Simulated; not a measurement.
Program: an electronic-structure code. Geometries: PBE0-D4/def2-TZVP. ΔE: electronic, gas phase. CCSD(T)/CBS is the MP2 limit (def2-TZVPP, def2-QZVPP) plus CCSD(T) − MP2 in def2-TZVPP, frozen cores. DFT in def2-TZVPP. B3LYP here is the variant with VWN-RPA as its local correlation; programs differ in this. Each species was taken in one conformer, which may not be the lowest.

Reaction (substitution at a C–O bond): `C=C(O)OC=S` + `CCN` → `CCNC=S` + `C=C(O)O`

(1) Is it downhill or uphill in electronic energy at CCSD(T)/CBS, and by how much? (An estimate is asked.)

(2) What do these levels give: PBE-D4, r2SCAN-D4, B3LYP-D4, ωB97X-V, B2PLYP, r2SCAN, B3LYP, SCS-MP2/def2-TZVPP, MP2/def2-QZVPP, SCS-MP2/def2-QZVPP, HF/CBS(def2), MP2/CBS(def2)? (Best estimate.)

Largest T1 diagnostic among the species: 0.016.

## Answers

(1) Computed: Downhill: ΔE = -19.2 kcal/mol.

(2) The calculation gave: PBE-D4 -19.7, r2SCAN-D4 -20.2, B3LYP-D4 -19.6, ωB97X-V -19.8, B2PLYP -19.5, r2SCAN -20.2, B3LYP -19.5, SCS-MP2/def2-TZVPP -18.9, MP2/def2-QZVPP -20.2, SCS-MP2/def2-QZVPP -19.4, HF/CBS(def2) -21.0, MP2/CBS(def2) -20.5 kcal/mol.

In def2-TZVPP, CCSD(T) changes the Hartree–Fock value by +2.5 kcal/mol (the triples alone add +0.4 kcal/mol) and MP2 changes it by +1.2 kcal/mol. From PBE to PBE0 (25 % exact exchange), in def2-TZVPP and without D4, ΔE moves by −1.1 kcal/mol.

Wall times of runs on species here (8 to 12 atoms): PBE-D4/def2-TZVPP single point (4 runs), 1.1 to 2.8 s each; r2SCAN-D4/def2-TZVPP single point (4 runs), 2 to 5.5 s each; MP2/def2-QZVPP single point (4 runs), 8 to 33 s each; CCSD(T)/def2-TZVPP single point (4 runs), 19 s to 3.7 min each. They ran on 2 to 4 threads of Arm Neoverse V1 (where recorded). Some hosts were shared, so the times are rough. The program was a development build.
